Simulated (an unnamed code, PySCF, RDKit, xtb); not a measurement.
# C3N−: from the formula to a structure

Task: start from the formula C3N− (charge -1), draw up candidate structures, narrow them down in stages, and characterise the one that lies lowest at 298.15 K.

Plan: many cheap relaxations first (GFN2-xTB), then density-functional screening, relaxation at r2SCAN-D4/def2-SVPD, vibrations and a final energy. The numbers are computed, not measured.

7 further runs of the same task are left out: 7 set aside as unsound or not needed.

## (1) Drawing up candidates

A program enumerates the bonding patterns with one Lewis structure each (two rings at most, one unusual centre or charged pair), with their diastereomers. O–O, O–halogen and N–halogen bonds and N–N–N chains are not drawn. That gives 3 candidates.

| label | SMILES | spin |
| --- | --- | --- |
| c016 | [C-]1=C2[C-]=[N+]12 | singlet |
| c098 | [C-]#CC#N | singlet |
| c822 | [C-]#C[N+]#[C-] | singlet |

Candidates are built by distance geometry, with a force field where one applies, in up to four conformers (letters a to d). 16 starts with atoms placed at random are added, to find patterns that the rules miss.

## (2) Cheap relaxation of all starts

All 19 starts are relaxed the same way. One of them, c813 (atoms placed at random), in full:

File start.xyz:

```xyz
4
c813
C      1.428720    -0.465480     0.687710
C     -1.484350     0.287540    -1.012520
C      0.381010     0.230270     0.157530
N      1.094130    -1.327970    -0.652230
```

The run is started by

```console
$ xtb start.xyz --gfn 2 --opt --chrg -1
```

Log, cut to the lines that bear on the results:

```text
* xtb version 6.7.1
[...]
          :  # basis functions                  16          :
[...]
          :  # electrons                        18          :
[...]
          :  Hamiltonian                  GFN2-xTB          :
[...]
          :  net charge                         -1          :
          :  unpaired electrons                  0          :
[...]
   *** convergence criteria satisfied after 52 iterations ***
[...]
   *** GEOMETRY OPTIMIZATION CONVERGED AFTER 17 ITERATIONS ***
[...]
   *** convergence criteria satisfied after 3 iterations ***
[...]
         ::                     SUMMARY                     ::
         :::::::::::::::::::::::::::::::::::::::::::::::::::::
         :: total energy              -9.282774305913 Eh    ::
         :: gradient norm              0.000734282567 Eh/a0 ::
         :: HOMO-LUMO gap              3.003806986244 eV    ::
         ::.................................................::
         :: SCC energy                -9.427309349373 Eh    ::
         :: -> isotropic ES            0.130396490295 Eh    ::
         :: -> anisotropic ES          0.002372247409 Eh    ::
         :: -> anisotropic XC          0.009433494594 Eh    ::
         :: -> dispersion             -0.002256479687 Eh    ::
         :: repulsion energy           0.144535043460 Eh    ::
         :: add. restraining           0.000000000000 Eh    ::
         :: total charge              -1.000000000000 e     ::
         :::::::::::::::::::::::::::::::::::::::::::::::::::::
[...]
         9        2.0000           -0.1152301              -3.1356 (HOMO)
        10                         -0.0048422              -0.1318 (LUMO)
[...]
     #   Z          covCN         q      C6AA      α(0)
     1   6 C        1.878    -0.219    37.599     9.904
     2   6 C        0.981    -0.431    52.466    12.166
     3   6 C        2.854     0.011    27.759     8.635
     4   7 N        1.816    -0.360    30.225     8.146
[...]
     #   Z sym  total        # sym  WBO       # sym  WBO       # sym  WBO
 ---------------------------------------------------------------------------
     1   6 C    2.817 --     4 N    1.991     3 C    0.613     2 C    0.213
     2   6 C    2.875 --     3 C    2.473     1 C    0.213     4 N    0.189
     3   6 C    3.866 --     2 C    2.473     4 N    0.780     1 C    0.613
     4   7 N    2.960 --     1 C    1.991     3 C    0.780     2 C    0.189
 ---------------------------------------------------------------------------
[...]
molecular dipole:
                 x           y           z       tot (Debye)
 q only:       -0.470       0.584       0.545
   full:       -0.160       0.304       0.505       1.552
molecular quadrupole (traceless):
[...]
          | TOTAL ENERGY               -9.282774305913 Eh   |
          | GRADIENT NORM               0.000734282567 Eh/α |
          | HOMO-LUMO GAP               3.003806986244 eV   |
           -------------------------------------------------
[...]
```

## (3) What the search left

19 of the 19 relaxations converged; 14 ended on a minimum already found. 5 distinct structures remain:

| label | start | SMILES after | spin | energy (kcal/mol) |
| --- | --- | --- | --- | --- |
| c385 | random and drawn | [C-]#CC#N | singlet | 0.0 |
| c919 | random | [C-]#CC#N | singlet | 0.3 |
| c086 | random and drawn | [C-]#C[N+]#[C-] | singlet | 28.0 |
| c338 | random | [C][C]1[C][N]1 ‡ | singlet | 60.0 |
| c190 | random and drawn | [C]1[C][N][C]1 ‡ | singlet | 82.3 |

‡ marks the bonded skeleton alone, with all bonds drawn single: no Lewis structure was assigned that passes a check against the bond lengths.

## (4) Second filter: single points

A choice of the minima (the low ones first, few conformers of a pattern, up to a cap) and the lowest that fell apart get a single point at r2SCAN-D4/def2-SVPD on the tight-binding geometry, and one at HF/STO-3G for comparison. The lowest singlets are also tried as triplets at the same geometry (label ending in t). The first, c385:

File input.yaml:

```yaml
crystal:
  periodic: [false, false, false]
  atoms:
    - symbol: C
      position_ang: [1.017817, -0.242235, 0.694094]
    - symbol: C
      position_ang: [0.412789, 0.863429, -1.576975]
    - symbol: C
      position_ang: [0.703790, 0.330503, -0.484330]
    - symbol: N
      position_ang: [1.292904, -0.739898, 1.717680]
basis:
  gaussian:
    orbitals: def2-SVPD
total_charge: -1
magnetization:
  spin_polarized: false
  initial_magnetization: 0
hamiltonian:
  xc: r2scan
  dispersion: d4
scf:
  lower_state_search: "off"
```

The run is started by

```console
$ dft run input.yaml --threads 1 --pin off --max-ram 2610MiB --events-out events.jsonl --progress --plain --runs-dir runs
```

Log, cut to the lines that bear on the results:

```text
Warning: RAYON_NUM_THREADS=1 ignored (pool sized by the plan → 1); use --threads N
Functional definition: r2SCAN
  name "r2SCAN"
[...]
682 factors; their error is unknown
[...]
mean field -4592.81384444 eV, -168.7827956623 hartree, gradient 7.7e-6 eV, S^2 0.000000; 0 other end points of the search recorded, 0 dependent functions left out
reference -4592.81385512 eV, -168.7827960544 hartree; 13, 13 occupied and 67, 67 virtual orbitals, 682 factors
Total energy: -4592.83307358 eV, -168.7835023201 hartree
Checks for a lower state left out: stability, starts, cluster_reference, orbital_swaps, neighbouring_geometries, increment
```

Run time: 2.7 s. Hardware: 1 thread of Intel Xeon at 2.50GHz (Skylake/Cascade Lake), shared host.

Relative energies in kcal/mol, each column from its lowest structure that stays in one piece:

| label | SMILES | spin | GFN2-xTB | HF/STO-3G | r2SCAN-D4/def2-SVPD |
| --- | --- | --- | --- | --- | --- |
| c385 | [C-]#CC#N | singlet | 0.0 | 0.0 | 0.0 |
| c919 | [C-]#CC#N | singlet | 0.3 | 0.5 | 0.3 |
| c086 | [C-]#C[N+]#[C-] | singlet | 28.0 | 35.1 | 32.0 |
| c338 | [C][C]1[C][N]1 ‡ | singlet | 60.0 | 66.0 | 66.9 |
| c385t | [C-]#CC#N | triplet | – | – | 91.0 |
| c086t | [C-]#C[N+]#[C-] | triplet | – | – | 118.9 |

‡ marks the bonded skeleton alone, with all bonds drawn single: no Lewis structure was assigned that passes a check against the bond lengths.

## (5) Refinement at r2SCAN-D4/def2-SVPD

3 candidates are relaxed at r2SCAN-D4/def2-SVPD (chosen among the lowest in one piece). The first, c385:

Changes to input.yaml since step 4:

```diff
@@ -15,5 +15,2 @@
 total_charge: -1
-magnetization:
-  spin_polarized: false
-  initial_magnetization: 0
 hamiltonian:
@@ -22,2 +19,4 @@
 scf:
-  lower_state_search: "off"
+  lower_state_search: off
+relax:
+  f_tol: 0.003
```

The run is started by

```console
$ dft run input.yaml --threads 1 --pin off --max-ram 2610MiB --events-out events.jsonl --progress --plain --runs-dir runs
```

Log, cut to the lines that bear on the results:

```text
Warning: RAYON_NUM_THREADS=1 ignored (pool sized by the plan → 1); use --threads N
[...]
Functional definition: r2SCAN
  name "r2SCAN"
[...]
682 factors; their error is unknown
[...]
mean field -4592.81384440 eV, -168.7827956606 hartree, gradient 3.1e-6 eV, S^2 0.000000; 0 other end points of the search recorded, 0 dependent functions left out
[...]
reference -4592.81385507 eV, -168.7827960528 hartree; 13, 13 occupied and 67, 67 virtual orbitals, 682 factors
relax step   1: F+E_penalty+E_count = -4592.83306287 eV  Δ(F+E_penalty+E_count) = +0.000e0 eV  max|allowed force component| = 9.493e-1 eV/Å  Δτ_max = 0.0000 Å  (16 SCF iters, accepted)
[...]
relax step   4: F+E_penalty+E_count = -4592.84750738 eV  Δ(F+E_penalty+E_count) = -8.796e-6 eV  max|allowed force component| = 4.678e-3 eV/Å  Δτ_max = 0.0007 Å  (22 SCF iters, accepted)
[...]
relax step   5: F+E_penalty+E_count = -4592.84750758 eV  Δ(F+E_penalty+E_count) = -1.940e-7 eV  max|allowed force component| = 1.397e-4 eV/Å  Δτ_max = 0.0002 Å  (11 SCF iters, accepted)
Total energy: -4592.84751821 eV, -168.7840331504 hartree
Atom 0 at     1.020400    -0.245098     0.700146 Å, force    -0.000007     0.000040    -0.000028 eV/Å
Atom 1 at     0.408395     0.870020    -1.591586 Å, force     0.000007    -0.000058     0.000091 eV/Å
Atom 2 at     0.702503     0.334108    -0.490223 Å, force    -0.000012     0.000076    -0.000140 eV/Å
Atom 3 at     1.296002    -0.747231     1.732133 Å, force     0.000012    -0.000058     0.000077 eV/Å
Dipole moment:     0.129594    -0.236140     0.485294 e Å
Checks for a lower state left out: stability, starts, cluster_reference, orbital_swaps, neighbouring_geometries, increment
```

Run time: 13 s. Hardware: 1 thread of Intel Xeon at 2.50GHz (Skylake/Cascade Lake), shared host.

Energy change by step (eV): 0.0000, -0.0141, -0.0144, -0.0144, -0.0144.

After the run. Bond lengths: C1–C3 1.361 Å, C2–C3 1.260 Å, C1–N4 1.180 Å. Angles: C1–C3–C2 180.0°, C3–C1–N4 180.0°.

## (6) After refinement

| label | spin | r2SCAN-D4/def2-SVPD (kcal/mol) | r2SCAN-D4/def2-SVPD, relaxed (kcal/mol) | time | note |
| --- | --- | --- | --- | --- | --- |
| c385 | singlet | 0.0 | 0.0 | 13 s |  |
| c919 | singlet | 0.3 | 0.0 | 14 s | same minimum as c385 |
| c086 | singlet | 32.0 | 32.0 | 14 s |  |

c385: Bond lengths: C1–C3 1.361 Å, C2–C3 1.260 Å, C1–N4 1.180 Å. Angles: C1–C3–C2 180.0°, C3–C1–N4 180.0°.

c919: Bond lengths: C1–C2 1.361 Å, C2–C3 1.260 Å, C1–N4 1.180 Å. Angles: C1–C2–C3 179.9°, C2–C1–N4 180.0°.

c086: Bond lengths: C2–C3 1.259 Å, C1–N4 1.190 Å, C3–N4 1.312 Å. Angles: C2–C3–N4 180.0°, C1–N4–C3 180.0°.

## (7) Are they minima? Harmonic frequencies

The lowest few in one piece go on as finalists. Harmonic vibrations at r2SCAN-D4/def2-SVPD test each finalist and give the zero-point energy and the thermal terms. The first, c385:

File input.yaml:

```yaml
crystal:
  periodic: [false, false, false]
  atoms:
    - {symbol: C, position_ang: [0.000000, 0.000000, -0.700557]}
    - {symbol: C, position_ang: [0.000000, 0.000000, 1.920525]}
    - {symbol: C, position_ang: [0.000000, 0.000000, 0.660882]}
    - {symbol: "N", position_ang: [0.000000, 0.000000, -1.880850]}
basis:
  gaussian: {orbitals: def2-SVPD}
total_charge: -1
hamiltonian: {xc: {name: r2SCAN}, dispersion: d4}
scf: {lower_state_search: "off"}
phonons: {}
```

The run is started by

```console
$ dft run input.yaml --threads 1 --pin off --max-ram 2610MiB --events-out events.jsonl --progress --plain --runs-dir runs
```

Log, cut to the lines that bear on the results:

```text
Warning: RAYON_NUM_THREADS=1 ignored (pool sized by the plan → 1); use --threads N
Functional definition: r2SCAN
  name "r2SCAN"
[...]
682 factors; their error is unknown
[...]
mean field -4592.82834624 eV, -168.7833285934 hartree, gradient 3.8e-6 eV, S^2 0.000000; 0 other end points of the search recorded, 0 dependent functions left out
[...]
reference -4592.82835687 eV, -168.7833289842 hartree; 13, 13 occupied and 67, 67 virtual orbitals, 682 factors
[...]
682 factors; their error is unknown
mean field -4592.82831943 eV, -168.7833276082 hartree, gradient 1.4e-6 eV, S^2 0.000000; 0 other end points of the search recorded, 0 dependent functions left out
[...]
reference -4592.82833006 eV, -168.7833279990 hartree; 13, 13 occupied and 67, 67 virtual orbitals, 682 factors
[...]
682 factors; their error is unknown
[...]
682 factors; their error is unknown
mean field -4592.82801690 eV, -168.7833164903 hartree, gradient 1.4e-6 eV, S^2 0.000000; 0 other end points of the search recorded, 0 dependent functions left out
[...]
reference -4592.82802753 eV, -168.7833168809 hartree; 13, 13 occupied and 67, 67 virtual orbitals, 682 factors
Total energy: -4592.84751821 eV, -168.7840331504 hartree
Atom 0 at     0.000000     0.000000    -0.700557 Å, force     0.000000    -0.000000     0.000038 eV/Å
Atom 1 at     0.000000     0.000000     1.920525 Å, force    -0.000000     0.000000    -0.000125 eV/Å
Atom 2 at     0.000000     0.000000     0.660882 Å, force     0.000000    -0.000000     0.000181 eV/Å
Atom 3 at     0.000000     0.000000    -1.880850 Å, force    -0.000000     0.000000    -0.000093 eV/Å
Dipole moment:     0.000000     0.000000    -0.555038 e Å
Vibrations: 237.31 237.31 552.39 552.39 917.29 2028.47 2277.85 cm⁻¹, zero-point energy 0.421734 eV
Checks for a lower state left out: stability, starts, cluster_reference, orbital_swaps, neighbouring_geometries, increment
```

Run time: 66 s. Hardware: 1 thread of Intel Xeon at 2.50GHz (Skylake/Cascade Lake), shared host.

## (8) Thermal terms of the finalists

At 298.15 K and 1 atm, ideal gas, rigid rotor and harmonic oscillator:

| label | SMILES | spin | point group | lowest mode (cm⁻¹) | zero-point (kcal/mol) | G − E (kcal/mol) |
| --- | --- | --- | --- | --- | --- | --- |
| c385 | [C-]#CC#N | singlet | C∞v | 237 | 9.7 | -4.8 |
| c086 | [C-]#C[N+]#[C-] | singlet | C∞v | 216 | 9.2 | -5.4 |

## (9) Last filter: a higher level

Each finalist gets a single point at CCSD(T)/def2-TZVPPD.

c385, CCSD(T)/def2-TZVPPD:

File input.yaml:

```yaml
crystal:
  periodic: [false, false, false]
  atoms:
    - {symbol: C, position_ang: [0.000000, 0.000000, -0.700557]}
    - {symbol: C, position_ang: [0.000000, 0.000000, 1.920525]}
    - {symbol: C, position_ang: [0.000000, 0.000000, 0.660882]}
    - {symbol: N, position_ang: [0.000000, 0.000000, -1.880850]}
basis:
  gaussian: {orbitals: def2-TZVPPD.json}
correlation: {method: ccsd_t, frozen_orbitals: {C: 1, "N": 1}}
total_charge: -1
```

The basis set def2-TZVPPD is read from a file made from the Basis Set Exchange's data (not shown).

The run is started by

```console
$ dft run input.yaml --threads 1 --pin off --max-ram 2610MiB --events-out events.jsonl --progress --plain --runs-dir runs
```

Log, cut to the lines that bear on the results:

```text
Warning: RAYON_NUM_THREADS=1 ignored (pool sized by the plan → 1); use --threads N
Functional definition: HF
  name "HF"
[...]
926 factors; integrals over basis functions are off by at most 1.1e-3 eV
[...]
mean field -4572.59516226 eV, -168.0397727969 hartree, gradient 1.2e-6 eV, S^2 0.000000; 0 other end points of the search recorded, 0 dependent functions left out; unrestricted orbitals would lower it
4 core orbitals not correlated: weight in the atoms' cores, before any rotation towards them, 1.000 or more for the frozen orbitals, at most 0.000 for the correlated occupied ones
reference -4572.59516226 eV, -168.0397727969 hartree; 9, 9 occupied and 135, 135 virtual orbitals, 926 factors
second order -17.44984471 eV of doubles, -0.00000000 eV of singles
cycle   1  -16.55608286 eV  change    8.9e-1 eV  update   1.4e-1
[...]
cycle  11  -17.34652060 eV  change    1.6e-5 eV  update   5.7e-6
perturbative correction -1.11821038 eV, -0.0410934736 hartree
Total energy: -4591.05989325 eV, -168.7183391447 hartree
```

It took 23 s on 1 thread of Intel Xeon at 2.50GHz (Skylake/Cascade Lake), shared host; peak memory 0.62 GiB.

## (10) c086 at CCSD(T)/def2-TZVPPD

File input.yaml:

```yaml
crystal:
  periodic: [false, false, false]
  atoms:
    - {symbol: C, position_ang: [0.000000, 0.000000, -1.863495]}
    - {symbol: C, position_ang: [0.000000, 0.000000, 1.897819]}
    - {symbol: C, position_ang: [0.000000, 0.000000, 0.638980]}
    - {symbol: N, position_ang: [0.000000, 0.000000, -0.673304]}
basis:
  gaussian: {orbitals: def2-TZVPPD.json}
total_charge: -1
correlation: {method: ccsd_t, frozen_orbitals: {C: 1, "N": 1}}
```

The basis set def2-TZVPPD is read from a file made from the Basis Set Exchange's data (not shown).

The run is started by

```console
$ dft run input.yaml --threads 1 --pin off --max-ram 2610MiB --events-out events.jsonl --progress --plain --runs-dir runs
```

Log, cut to the lines that bear on the results:

```text
Warning: RAYON_NUM_THREADS=1 ignored (pool sized by the plan → 1); use --threads N
Functional definition: HF
  name "HF"
[...]
924 factors; integrals over basis functions are off by at most 1.2e-3 eV
[...]
mean field -4571.16198639 eV, -167.9871045550 hartree, gradient 2.6e-6 eV, S^2 0.000000; 0 other end points of the search recorded, 0 dependent functions left out; unrestricted orbitals would lower it
4 core orbitals not correlated: weight in the atoms' cores, before any rotation towards them, 1.000 or more for the frozen orbitals, at most 0.000 for the correlated occupied ones
reference -4571.16198639 eV, -167.9871045550 hartree; 9, 9 occupied and 135, 135 virtual orbitals, 924 factors
second order -17.35676165 eV of doubles, -0.00000000 eV of singles
cycle   1  -16.56203907 eV  change    7.9e-1 eV  update   1.4e-1
[...]
cycle  12  -17.34763694 eV  change   -6.9e-6 eV  update   3.2e-6
perturbative correction -1.11910608 eV, -0.0411263897 hartree
Total energy: -4589.62872940 eV, -168.6657448434 hartree
```

It took 23 s on 1 thread of Intel Xeon at 2.50GHz (Skylake/Cascade Lake), shared host; peak memory 0.62 GiB.

For c385, c086 the log finds that unrestricted Hartree-Fock orbitals lie lower, a sign to watch the closed-shell reference there.

## (11) Putting it together

Energies in kcal/mol from c385; G adds the thermal terms to the CCSD(T)/def2-TZVPPD energy. The columns left of the relaxed level are at the tight-binding geometries.

| label | SMILES | spin | GFN2-xTB | HF/STO-3G | r2SCAN-D4/def2-SVPD | r2SCAN-D4/def2-SVPD, relaxed | HF/def2-TZVPPD | MP2/def2-TZVPPD | CCSD(T)/def2-TZVPPD | G | share at equilibrium | T1 |
| --- | --- | --- | --- | --- | --- | --- | --- | --- | --- | --- | --- | --- |
| c385 | [C-]#CC#N | singlet | 0.0 | 0.0 | 0.0 | 0.0 | 0.0 | 0.0 | 0.0 | 0.0 | 100.0 % | 0.018 |
| c086 | [C-]#C[N+]#[C-] | singlet | 28.0 | 35.1 | 32.0 | 32.0 | 33.0 | 35.2 | 33.0 | 32.4 | < 0.1 % | 0.018 |

Lowest found: c385, `[C-]#CC#N`, a singlet of point group C∞v. Bond lengths: C1–C3 1.361 Å, C2–C3 1.260 Å, C1–N4 1.180 Å. Angles: C1–C3–C2 180.0°, C3–C1–N4 180.0°.

```xyz
4

C     0.0000    0.0000   -0.7006
C     0.0000    0.0000    1.9205
C     0.0000    0.0000    0.6609
N     0.0000    0.0000   -1.8808
```

## (12) Density, orbitals and dipole (PBE0/def2-TZVPD)

File input.yaml:

```yaml
crystal:
  periodic: [false, false, false]
  atoms:
    - symbol: C
      position_ang: [0.000000, 0.000000, -0.700557]
    - symbol: C
      position_ang: [0.000000, 0.000000, 1.920525]
    - symbol: C
      position_ang: [0.000000, 0.000000, 0.660882]
    - symbol: "N"
      position_ang: [0.000000, 0.000000, -1.880850]
basis:
  gaussian:
    orbitals: def2-TZVPD
total_charge: -1
hamiltonian:
  xc: {name: PBE0}
output: {forces: true, orbitals: {seedname: orbitals}}
```

The run is started by

```console
$ dft run input.yaml --threads 1 --pin off --max-ram 2610MiB --events-out events.jsonl --progress --plain --runs-dir runs
```

Log, cut to the lines that bear on the results:

```text
Warning: RAYON_NUM_THREADS=1 ignored (pool sized by the plan → 1); use --threads N
Functional definition: PBE0
  name "PBE0"
[...]
701 factors; their error is unknown
[...]
mean field -4594.97606533 eV, -168.8622558143 hartree, gradient 5.7e-5 eV, S^2 0.000000; 0 other end points of the search recorded, 0 dependent functions left out
[...]
reference -4594.97609452 eV, -168.8622568871 hartree; 13, 13 occupied and 135, 135 virtual orbitals, 701 factors
Total energy: -4594.97609452 eV, -168.8622568871 hartree
Atom 0 at     0.000000     0.000000    -0.700557 Å, force     0.000000    -0.000000    -1.256349 eV/Å
Atom 1 at     0.000000     0.000000     1.920525 Å, force    -0.000000     0.000000    -1.076720 eV/Å
Atom 2 at     0.000000     0.000000     0.660882 Å, force    -0.000000     0.000000     0.898036 eV/Å
Atom 3 at     0.000000     0.000000    -1.880850 Å, force    -0.000000     0.000000     1.435033 eV/Å
Dipole moment:     0.000000    -0.000000    -0.551054 e Å
```

Run time: 7.5 s. Hardware: 1 thread of Intel Xeon at 2.50GHz (Skylake/Cascade Lake), shared host.

[end of part 1 of 2]
